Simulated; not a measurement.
Stretching the C1–S2 bond in CS (multiplicity 1 held). Energies count from the point at 1.532 Å.


R- and RO- levels are restricted; in cc, def2 and unpolarised 6-31G sets they are followed outwards from rest. Unrestricted levels (U-) break spin symmetry where that is lower. Curves can end on different states.

Correlated levels freeze the cores.

Programs: an electronic-structure code with Gaussian orbitals. Each number belongs to the level named beside it.

**Question.** One of these levels gives 162.50 kcal/mol for the energy at R = 6.128 Å. Which?
(A) U-MP2/6-31G
(B) R-SCS-MP2/6-31G
(C) R-HF/6-31G

**Answer.** C, R-HF/6-31G. The others give 122.84 (U-MP2/6-31G), 205.73 (R-SCS-MP2/6-31G)

Doubts at one or more of the structures used: a restricted determinant that unrestricted orbitals would lower (R-HF/6-31G, R-SCS-MP2/6-31G); a spin-contaminated determinant (U-MP2/6-31G).
